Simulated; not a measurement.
The input, for the program:

```yaml
crystal:
  periodic: [false, false, false]
  atoms:
    - {symbol: Si, position_ang: [0.000000, -0.035961, 1.165412]}
    - {symbol: Al, position_ang: [0.000000, -0.011793, -1.224879]}
    - {symbol: H, position_ang: [0.000000, 1.317723, 0.315431]}
basis:
  gaussian: {orbitals: cc-pVDZ}
magnetization: {spin_polarized: true, initial_magnetization: 0}
correlation: {method: ccsdt_q_b, electrons: outside_noble_gas}
accuracy: high
scf: {lower_state_search: full}
output: {forces: true}
```

```sh
$ dft run in.yaml --threads 1 --pin off --events-out ev --progress --plain --max-ram 2393MiB
```

The program prints:

```
852 factors; integrals over basis functions are off by at most 3.6e-9 eV
mean field evaluation 1: about -14456.6277 eV, gradient 6.7e0 eV
mean field evaluation 2: about -14456.6337 eV, gradient 6.7e0 eV
mean field evaluation 4: about -14457.3242 eV, gradient 9.5e-1 eV
mean field evaluation 8: about -14457.3569 eV, gradient 3.2e-3 eV
mean field evaluation 16: about -14457.5584 eV, gradient 1.3e0 eV
mean field evaluation 32: about -14458.7986 eV, gradient 2.7e-8 eV
mean field evaluation 64: about -14457.6526 eV, gradient 2.4e-8 eV
mean field evaluation 96: about -14457.3569 eV, gradient 6.5e-5 eV
mean field evaluation 128: about -14457.7812 eV, gradient 8.0e-1 eV
mean field evaluation 160: about -14458.7781 eV, gradient 2.7e-4 eV
...
mean field -14458.79862440 eV, -531.3510489209 hartree, gradient 4.1e-8 eV, S^2 1.184662; 26 other end points of the search recorded, 0 dependent functions left out
determinant -14458.79862440 eV, -531.3510489209 hartree, with singles and doubles -14462.84866732 eV, -531.4998852532 hartree
determinant -14458.77809461 eV, -531.3502944650 hartree, with singles and doubles -14462.89152318 eV, -531.5014601768 hartree
determinant -14457.65257184 eV, -531.3089322662 hartree, with singles and doubles -14462.21145237 eV, -531.4764680355 hartree
determinant -14456.38064414 eV, -531.2621897854 hartree, with singles and doubles -14460.31334534 eV, -531.4067138887 hartree
determinant -14455.73263758 eV, -531.2383759837 hartree, with singles and doubles -14459.94009005 eV, -531.3929970099 hartree
determinant -14455.50347718 eV, -531.2299544943 hartree, with singles and doubles -14459.63510594 eV, -531.3817890507 hartree
determinant -14455.31972009 eV, -531.2232015455 hartree, with singles and doubles -14459.84720951 eV, -531.3895837131 hartree
determinant -14458.79862440 eV, -531.3510489209 hartree, with singles and doubles -14462.85274507 eV, -531.5000351078 hartree
determinant -14458.77809461 eV, -531.3502944650 hartree, with singles and doubles -14462.89593552 eV, -531.5016223272 hartree
10 core orbitals not correlated: weight in the atoms' cores, before any rotation towards them, 1.000 or more for the frozen orbitals, at most 0.000 for the correlated occupied ones
reference -14458.77809461 eV, -531.3502944650 hartree; 4, 4 occupied and 27, 27 virtual orbitals, 852 factors
second order -3.15208861 eV of doubles, -0.00000000 eV of singles
...
cycle  31  -4.48494586 eV  change    5.2e-8 eV  update   7.8e-8
cycle  32  -4.48494588 eV  change   -1.6e-8 eV  update   5.2e-8
cycle  33  -4.48494595 eV  change   -6.9e-8 eV  update   3.2e-8
cycle  34  -4.48494594 eV  change    1.5e-9 eV  update   1.4e-8
cycle  35  -4.48494593 eV  change    1.2e-8 eV  update   8.1e-9
cycle  36  -4.48494592 eV  change    1.4e-8 eV  update   5.1e-9
cycle  37  -4.48494592 eV  change    3.3e-9 eV  update   3.0e-9
cycle  38  -4.48494592 eV  change   -3.2e-9 eV  update   1.7e-9
cycle  39  -4.48494592 eV  change   -2.1e-9 eV  update  9.4e-10
cycle  40  -4.48494592 eV  change  -7.6e-10 eV  update  6.0e-10
perturbative correction -0.07194825 eV, -0.0026440493 hartree
WARN: the results are in doubt because among natural orbitals full CI differs from the method by +0.678 eV
the calculation of the forces begins
Total energy: -14463.33498878 eV, -531.5177572370 hartree
Atom 0 at     0.000000    -0.035961     1.165412 Å, force    -0.000000    -0.116019     0.520598 eV/Å
Atom 1 at     0.000000    -0.011793    -1.224879 Å, force     0.000000    -0.018158    -0.476926 eV/Å
Atom 2 at     0.000000     1.317723     0.315431 Å, force    -0.000000     0.134176    -0.043673 eV/Å
Dipole moment:    -0.000000     0.014348    -0.219933 e Å
In doubt: among natural orbitals full CI differs from the method by +0.678 eV
```

Forces (eV/Å):
```
Si   0.000 -0.116  0.521
Al   0.000 -0.018 -0.477
H    0.000  0.134 -0.044
```

The T1 diagnostic is 0.033.

Ran on 1 thread of AMD EPYC 7B13, shared host: 1.8 min wall, 1.1 GiB peak host memory.
